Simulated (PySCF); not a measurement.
# C5H7F: core binding energies at several levels of theory, part 3 of 4

PySCF 2.14.0. Atoms count from 0.

## (8) Core-electron binding energies: SCAN, X2C

The job: settings as JSON, then the geometry in Å.

```
{"job": {"kind": "xps", "basis": "pcX-1"}, "charge": 0, "multiplicity": 1}
C      1.992385     0.091760    -0.170098
C      0.629835     0.639319    -0.138761
C     -0.243363     1.559078     0.139765
C     -0.783127     0.337277    -0.547550
C     -1.584377    -0.693713     0.195407
F     -1.216738    -1.964485    -0.196969
H      2.012186    -0.903745     0.300322
H      2.318074    -0.048282    -1.213932
H      2.711540     0.748072     0.339969
H     -0.493079     2.541470     0.531904
H     -1.041412     0.390924    -1.620370
H     -2.666293    -0.580763     0.003123
H     -1.408741    -0.598967     1.281870
```

With the program's defaults for keys left out, this is: delta-SCF UKS SCAN, pcX-1 on the ionised atom, pcseg-1 elsewhere, spin-free X2C.

The log of the run:

```text
ground state, core basis on atom 0 (C), 129 functions
  cycle   1  E = -294.40228528  |g| = 5.28e-01
  cycle   2  E = -294.35762375  |g| = 7.39e-01
  cycle   3  E = -294.46104287  |g| = 1.12e-01
  cycle   4  E = -294.46315779  |g| = 4.67e-02
  cycle   5  E = -294.46358479  |g| = 2.23e-02
  cycle   6  E = -294.46370893  |g| = 4.99e-03
  cycle   7  E = -294.46371542  |g| = 1.16e-03
  cycle   8  E = -294.46371652  |g| = 4.01e-04
  E(ground) = -294.46975924 Eh
hole in C 1s of atom 0
  cycle   1  E = -283.20450590  |g| = 1.50e+00
  cycle   2  E = -282.37478602  |g| = 1.88e+00
  cycle   3  E = -283.56448226  |g| = 6.09e-01
  cycle   4  E = -283.65565063  |g| = 4.42e-01
  cycle   5  E = -283.75643012  |g| = 6.55e-02
  cycle   6  E = -283.75786752  |g| = 3.28e-02
  cycle   7  E = -283.75839690  |g| = 5.28e-03
  cycle   8  E = -283.75841797  |g| = 3.57e-03
  cycle   9  E = -283.75842993  |g| = 1.75e-03
  cycle  10  E = -283.75844125  |g| = 1.47e-03
  cycle  11  E = -283.75845035  |g| = 1.34e-03
  cycle  12  E = -283.75846057  |g| = 1.23e-03
  cycle  13  E = -283.75849068  |g| = 1.00e-03
  cycle  14  E = -283.75850192  |g| = 8.61e-04
  cycle  15  E = -283.75850152  |g| = 5.31e-04
  cycle  16  E = -283.75850402  |g| = 4.99e-04
  E(ion) = -283.76383537 Eh   <S^2> = 0.7767   hole on atom = 1.000   binding energy = 291.323 eV
ground state, core basis on atom 1 (C), 129 functions
  cycle   1  E = -294.46356588  |g| = 4.55e-02
  cycle   2  E = -294.46297458  |g| = 6.61e-02
  cycle   3  E = -294.46394758  |g| = 1.72e-02
  cycle   4  E = -294.46402015  |g| = 4.97e-03
  cycle   5  E = -294.46402806  |g| = 9.94e-04
  cycle   6  E = -294.46402752  |g| = 2.45e-04
  E(ground) = -294.47069825 Eh
hole in C 1s of atom 1
  cycle   1  E = -283.19581208  |g| = 1.52e+00
  cycle   2  E = -281.79937270  |g| = 2.19e+00
  cycle   3  E = -283.64341210  |g| = 5.48e-01
  cycle   4  E = -283.74394083  |g| = 2.93e-01
  cycle   5  E = -283.76692153  |g| = 1.26e-01
  cycle   6  E = -283.77271345  |g| = 3.57e-02
  cycle   7  E = -283.77342921  |g| = 1.20e-02
  cycle   8  E = -283.77362046  |g| = 9.23e-03
  cycle   9  E = -283.77377739  |g| = 5.65e-03
  cycle  10  E = -283.77392134  |g| = 5.37e-03
  cycle  11  E = -283.77397463  |g| = 2.64e-03
  cycle  12  E = -283.77398979  |g| = 1.29e-03
  cycle  13  E = -283.77399541  |g| = 5.11e-04
  cycle  14  E = -283.77399581  |g| = 2.31e-04
  E(ion) = -283.77951538 Eh   <S^2> = 0.8548   hole on atom = 1.000   binding energy = 290.922 eV
ground state, core basis on atom 2 (C), 129 functions
  cycle   1  E = -294.46378270  |g| = 5.68e-02
  cycle   2  E = -294.46023027  |g| = 1.30e-01
  cycle   3  E = -294.46453135  |g| = 6.61e-03
  cycle   4  E = -294.46454023  |g| = 4.02e-03
  cycle   5  E = -294.46454292  |g| = 1.05e-03
  cycle   6  E = -294.46454261  |g| = 3.21e-04
  E(ground) = -294.47114583 Eh
hole in C 1s of atom 2
  cycle   1  E = -283.20852123  |g| = 1.51e+00
  cycle   2  E = -282.14616652  |g| = 2.01e+00
  cycle   3  E = -283.66830275  |g| = 5.11e-01
  cycle   4  E = -283.75942458  |g| = 2.66e-01
  cycle   5  E = -283.78480166  |g| = 8.90e-02
  cycle   6  E = -283.78776326  |g| = 2.59e-02
  cycle   7  E = -283.78808556  |g| = 6.09e-03
  cycle   8  E = -283.78812964  |g| = 3.89e-03
  cycle   9  E = -283.78814631  |g| = 2.15e-03
  cycle  10  E = -283.78815381  |g| = 1.22e-03
  cycle  11  E = -283.78815502  |g| = 5.96e-04
  cycle  12  E = -283.78815478  |g| = 2.20e-04
  E(ion) = -283.79379393 Eh   <S^2> = 0.7910   hole on atom = 1.000   binding energy = 290.546 eV
ground state, core basis on atom 3 (C), 129 functions
  cycle   1  E = -294.46399362  |g| = 4.28e-02
  cycle   2  E = -294.46292349  |g| = 7.53e-02
  cycle   3  E = -294.46433910  |g| = 1.41e-02
  cycle   4  E = -294.46438296  |g| = 5.88e-03
  cycle   5  E = -294.46439196  |g| = 1.19e-03
  cycle   6  E = -294.46439199  |g| = 3.29e-04
  E(ground) = -294.47038248 Eh
hole in C 1s of atom 3
  cycle   1  E = -283.20651004  |g| = 1.51e+00
  cycle   2  E = -282.27719177  |g| = 2.00e+00
  cycle   3  E = -283.70514216  |g| = 4.17e-01
  cycle   4  E = -283.75731225  |g| = 2.26e-01
  cycle   5  E = -283.77360566  |g| = 7.04e-02
  cycle   6  E = -283.77523960  |g| = 1.83e-02
  cycle   7  E = -283.77541960  |g| = 4.90e-03
  cycle   8  E = -283.77543887  |g| = 3.92e-03
  cycle   9  E = -283.77544574  |g| = 2.49e-03
  cycle  10  E = -283.77545114  |g| = 9.71e-04
  cycle  11  E = -283.77545014  |g| = 3.48e-04
  E(ion) = -283.78010396 Eh   <S^2> = 0.7728   hole on atom = 1.000   binding energy = 290.897 eV
ground state, core basis on atom 4 (C), 129 functions
  cycle   1  E = -294.46245856  |g| = 4.09e-02
  cycle   2  E = -294.46219746  |g| = 5.19e-02
  cycle   3  E = -294.46280218  |g| = 4.94e-03
  cycle   4  E = -294.46280203  |g| = 3.93e-03
  cycle   5  E = -294.46280467  |g| = 7.44e-04
  cycle   6  E = -294.46280529  |g| = 3.12e-04
  E(ground) = -294.46867698 Eh
hole in C 1s of atom 4
  cycle   1  E = -283.16138123  |g| = 1.50e+00
  cycle   2  E = -280.35993340  |g| = 2.51e+00
  cycle   3  E = -283.30412438  |g| = 9.53e-01
  cycle   4  E = -283.63810350  |g| = 4.37e-01
  cycle   5  E = -283.70026036  |g| = 1.57e-01
  cycle   6  E = -283.70627762  |g| = 7.59e-02
  cycle   7  E = -283.70896580  |g| = 2.49e-02
  cycle   8  E = -283.70926635  |g| = 8.55e-03
  cycle   9  E = -283.70931156  |g| = 3.30e-03
  cycle  10  E = -283.70931814  |g| = 1.75e-03
  cycle  11  E = -283.70932067  |g| = 6.05e-04
  cycle  12  E = -283.70932071  |g| = 2.84e-04
  E(ion) = -283.71545511 Eh   <S^2> = 0.7721   hole on atom = 1.000   binding energy = 292.610 eV
ground state, core basis on atom 5 (F), 129 functions
  cycle   1  E = -294.45932675  |g| = 4.73e-02
  cycle   2  E = -294.45912429  |g| = 4.62e-02
  cycle   3  E = -294.45963712  |g| = 1.16e-02
  cycle   4  E = -294.45965825  |g| = 6.04e-03
  cycle   5  E = -294.45966437  |g| = 7.65e-04
  cycle   6  E = -294.45966382  |g| = 3.78e-04
  E(ground) = -294.46759226 Eh
hole in F 1s of atom 5
  cycle   1  E = -268.15248818  |g| = 2.57e+00
  cycle   2  E = -267.43120461  |g| = 2.36e+00
  cycle   3  E = -268.72937395  |g| = 7.43e-01
  cycle   4  E = -268.95399287  |g| = 3.61e-01
  cycle   5  E = -269.01489602  |g| = 1.25e-01
  cycle   6  E = -269.01965699  |g| = 8.18e-02
  cycle   7  E = -269.02311884  |g| = 9.32e-03
  cycle   8  E = -269.02315532  |g| = 3.93e-03
  cycle   9  E = -269.02316214  |g| = 1.01e-03
  cycle  10  E = -269.02316239  |g| = 4.56e-04
  E(ion) = -269.03697660 Eh   <S^2> = 0.7568   hole on atom = 1.000   binding energy = 692.002 eV
```

Wall time 39 s (1 thread of Arm Neoverse V1, shared host); peak memory 0.56 GiB.

The holes in one table. −ε is the ground-state orbital energy:

| hole | stands for | environment | ΔSCF (eV) | −ε (eV) | ⟨S²⟩ |
| --- | --- | --- | --- | --- | --- |
| C1s on C0 | C0 | allylic methyl carbon | 291.32 | 274.0 | 0.777 |
| C1s on C1 | C1 | fully substituted alkene carbon | 290.92 (doubtful) | 274.2 | 0.855 |
| C1s on C2 | C2 | alkene CH | 290.55 | 273.9 | 0.791 |
| C1s on C3 | C3 | three-membered-ring carbon | 290.90 | 274.0 | 0.773 |
| C1s on C4 | C4 | sp3 CH2 bonded to F | 292.61 | 275.2 | 0.772 |
| F1s on F5 | F5 | fluorine on an sp3 carbon | 692.00 | 665.3 | 0.757 |

Doubtful: the ion did not converge, its hole moved, or its ⟨S²⟩ is well above 0.75.

## (9) Core-electron binding energies: SCAN, X2C

Same as in step 8 but for these lines:

```diff
@@ -1,2 +1,2 @@
-{"job": {"kind": "xps", "basis": "pcX-1"}, "charge": 0, "multiplicity": 1}
+{"job": {"kind": "xps", "basis": "def2-TZVP"}, "charge": 0, "multiplicity": 1}
 C      1.992385     0.091760    -0.170098
```

Level: delta-SCF UKS SCAN, def2-TZVP on the ionised atom, pcseg-1 elsewhere, spin-free X2C.

The log of the run:

```text
ground state, core basis on atom 0 (C), 136 functions
  cycle   1  E = -294.41785018  |g| = 5.33e-01
  cycle   2  E = -294.37119405  |g| = 7.48e-01
  cycle   3  E = -294.47809491  |g| = 1.17e-01
  cycle   4  E = -294.48045765  |g| = 4.80e-02
  cycle   5  E = -294.48092230  |g| = 2.26e-02
  cycle   6  E = -294.48104914  |g| = 4.96e-03
  cycle   7  E = -294.48105535  |g| = 1.16e-03
  cycle   8  E = -294.48105477  |g| = 4.23e-04
  E(ground) = -294.48755747 Eh
hole in C 1s of atom 0
  cycle   1  E = -283.22091295  |g| = 1.47e+00
  cycle   2  E = -282.40373856  |g| = 1.77e+00
  cycle   3  E = -283.53682006  |g| = 6.50e-01
  cycle   4  E = -283.66790718  |g| = 4.25e-01
  cycle   5  E = -283.76021204  |g| = 6.72e-02
  cycle   6  E = -283.76182946  |g| = 3.26e-02
  cycle   7  E = -283.76235355  |g| = 5.49e-03
  cycle   8  E = -283.76237570  |g| = 3.70e-03
  cycle   9  E = -283.76239027  |g| = 1.90e-03
  cycle  10  E = -283.76240251  |g| = 1.62e-03
  cycle  11  E = -283.76241184  |g| = 1.50e-03
  cycle  12  E = -283.76242193  |g| = 1.40e-03
  cycle  13  E = -283.76244327  |g| = 1.28e-03
  cycle  14  E = -283.76247382  |g| = 1.15e-03
  cycle  15  E = -283.76247309  |g| = 6.84e-04
  cycle  16  E = -283.76247819  |g| = 7.24e-04
  cycle  17  E = -283.76247859  |g| = 2.10e-04
  E(ion) = -283.76781596 Eh   <S^2> = 0.7785   hole on atom = 1.000   binding energy = 291.699 eV
ground state, core basis on atom 1 (C), 136 functions
  cycle   1  E = -294.48486321  |g| = 2.26e-02
  cycle   2  E = -294.48480079  |g| = 2.74e-02
  cycle   3  E = -294.48497487  |g| = 7.57e-03
  cycle   4  E = -294.48498601  |g| = 3.28e-03
  cycle   5  E = -294.48499011  |g| = 4.48e-04
  E(ground) = -294.49239316 Eh
hole in C 1s of atom 1
  cycle   1  E = -283.21626527  |g| = 1.48e+00
  cycle   2  E = -281.77163926  |g| = 2.10e+00
  cycle   3  E = -283.61703532  |g| = 6.06e-01
  cycle   4  E = -283.75196814  |g| = 2.87e-01
  cycle   5  E = -283.77205665  |g| = 1.40e-01
  cycle   6  E = -283.77956688  |g| = 4.03e-02
  cycle   7  E = -283.78049518  |g| = 1.32e-02
  cycle   8  E = -283.78070817  |g| = 9.57e-03
  cycle   9  E = -283.78089002  |g| = 6.38e-03
  cycle  10  E = -283.78105113  |g| = 6.01e-03
  cycle  11  E = -283.78112215  |g| = 3.11e-03
  cycle  12  E = -283.78114411  |g| = 1.45e-03
  cycle  13  E = -283.78114827  |g| = 5.05e-04
  cycle  14  E = -283.78114893  |g| = 2.37e-04
  E(ion) = -283.78691598 Eh   <S^2> = 0.8549   hole on atom = 1.000   binding energy = 291.311 eV
ground state, core basis on atom 2 (C), 136 functions
  cycle   1  E = -294.48373718  |g| = 3.18e-02
  cycle   2  E = -294.48269004  |g| = 7.12e-02
  cycle   3  E = -294.48398335  |g| = 5.92e-03
  cycle   4  E = -294.48399270  |g| = 2.03e-03
  cycle   5  E = -294.48399329  |g| = 5.03e-04
  cycle   6  E = -294.48399507  |g| = 2.06e-04
  E(ground) = -294.49125119 Eh
hole in C 1s of atom 2
  cycle   1  E = -283.22755978  |g| = 1.48e+00
  cycle   2  E = -282.18054011  |g| = 1.88e+00
  cycle   3  E = -283.63236089  |g| = 5.80e-01
  cycle   4  E = -283.76871030  |g| = 2.48e-01
  cycle   5  E = -283.78983513  |g| = 9.58e-02
  cycle   6  E = -283.79348592  |g| = 2.89e-02
  cycle   7  E = -283.79388908  |g| = 6.42e-03
  cycle   8  E = -283.79393953  |g| = 4.36e-03
  cycle   9  E = -283.79396060  |g| = 2.18e-03
  cycle  10  E = -283.79396993  |g| = 1.48e-03
  cycle  11  E = -283.79397152  |g| = 6.76e-04
  cycle  12  E = -283.79397173  |g| = 2.78e-04
  E(ion) = -283.79988193 Eh   <S^2> = 0.7899   hole on atom = 1.000   binding energy = 290.927 eV
ground state, core basis on atom 3 (C), 136 functions
  cycle   1  E = -294.48436169  |g| = 2.46e-02
  cycle   2  E = -294.48395787  |g| = 4.57e-02
  cycle   3  E = -294.48449628  |g| = 8.63e-03
  cycle   4  E = -294.48451419  |g| = 2.33e-03
  cycle   5  E = -294.48451537  |g| = 7.35e-04
  cycle   6  E = -294.48451459  |g| = 2.06e-04
  E(ground) = -294.49106162 Eh
hole in C 1s of atom 3
  cycle   1  E = -283.22630261  |g| = 1.48e+00
  cycle   2  E = -282.31949622  |g| = 1.88e+00
  cycle   3  E = -283.69025618  |g| = 4.63e-01
  cycle   4  E = -283.76397052  |g| = 2.24e-01
  cycle   5  E = -283.78016308  |g| = 6.55e-02
  cycle   6  E = -283.78159737  |g| = 1.95e-02
  cycle   7  E = -283.78180471  |g| = 5.01e-03
  cycle   8  E = -283.78182958  |g| = 3.29e-03
  cycle   9  E = -283.78183719  |g| = 2.56e-03
  cycle  10  E = -283.78184044  |g| = 1.15e-03
  cycle  11  E = -283.78184234  |g| = 4.32e-04
  E(ion) = -283.78659163 Eh   <S^2> = 0.7722   hole on atom = 1.000   binding energy = 291.283 eV
ground state, core basis on atom 4 (C), 136 functions
  cycle   1  E = -294.48548150  |g| = 2.49e-02
  cycle   2  E = -294.48538852  |g| = 3.32e-02
  cycle   3  E = -294.48559889  |g| = 5.87e-03
  cycle   4  E = -294.48560382  |g| = 3.04e-03
  cycle   5  E = -294.48560436  |g| = 1.06e-03
  cycle   6  E = -294.48560581  |g| = 3.33e-04
  E(ground) = -294.49185762 Eh
hole in C 1s of atom 4
  cycle   1  E = -283.18362960  |g| = 1.46e+00
  cycle   2  E = -280.43080231  |g| = 2.36e+00
  cycle   3  E = -283.24055567  |g| = 1.03e+00
  cycle   4  E = -283.63495653  |g| = 4.62e-01
  cycle   5  E = -283.70826528  |g| = 1.70e-01
  cycle   6  E = -283.71551766  |g| = 7.99e-02
  cycle   7  E = -283.71849720  |g| = 2.80e-02
  cycle   8  E = -283.71885672  |g| = 1.08e-02
  cycle   9  E = -283.71892282  |g| = 3.60e-03
  cycle  10  E = -283.71893166  |g| = 1.75e-03
  cycle  11  E = -283.71893461  |g| = 6.89e-04
  cycle  12  E = -283.71893427  |g| = 2.57e-04
  E(ion) = -283.72513023 Eh   <S^2> = 0.7708   hole on atom = 1.000   binding energy = 292.978 eV
ground state, core basis on atom 5 (F), 136 functions
  cycle   1  E = -294.52255019  |g| = 5.56e-02
  cycle   2  E = -294.52200986  |g| = 7.73e-02
  cycle   3  E = -294.52283822  |g| = 1.28e-02
  cycle   4  E = -294.52285759  |g| = 5.67e-03
  cycle   5  E = -294.52286598  |g| = 1.83e-03
  cycle   6  E = -294.52286610  |g| = 1.62e-04
  E(ground) = -294.53052857 Eh
hole in F 1s of atom 5
  cycle   1  E = -268.19913756  |g| = 2.46e+00
  cycle   2  E = -267.46214651  |g| = 2.15e+00
  cycle   3  E = -268.71945811  |g| = 8.02e-01
  cycle   4  E = -269.00656299  |g| = 3.30e-01
  cycle   5  E = -269.05149539  |g| = 1.41e-01
  cycle   6  E = -269.05825886  |g| = 8.44e-02
  cycle   7  E = -269.06189204  |g| = 1.09e-02
  cycle   8  E = -269.06194334  |g| = 3.94e-03
  cycle   9  E = -269.06195082  |g| = 1.16e-03
  cycle  10  E = -269.06195117  |g| = 4.87e-04
  E(ion) = -269.07605166 Eh   <S^2> = 0.7566   hole on atom = 1.000   binding energy = 692.652 eV
```

Run time: 45 s. Hardware: 1 thread of Arm Neoverse V1, shared host; peak memory 0.56 GiB.

Binding energies by hole, beside the orbital energy of the ground state; the difference holds orbital relaxation and, for a density functional, its self-interaction error:

| hole | stands for | environment | ΔSCF (eV) | −ε (eV) | ⟨S²⟩ |
| --- | --- | --- | --- | --- | --- |
| C1s on C0 | C0 | allylic methyl carbon | 291.70 | 274.0 | 0.779 |
| C1s on C1 | C1 | fully substituted alkene carbon | 291.31 (doubtful) | 274.2 | 0.855 |
| C1s on C2 | C2 | alkene CH | 290.93 | 273.9 | 0.790 |
| C1s on C3 | C3 | three-membered-ring carbon | 291.28 | 274.0 | 0.772 |
| C1s on C4 | C4 | sp3 CH2 bonded to F | 292.98 | 275.2 | 0.771 |
| F1s on F5 | F5 | fluorine on an sp3 carbon | 692.65 | 666.0 | 0.757 |

Doubtful: the ion did not converge, its hole moved, or its ⟨S²⟩ is well above 0.75.

[end of part 3 of 4]
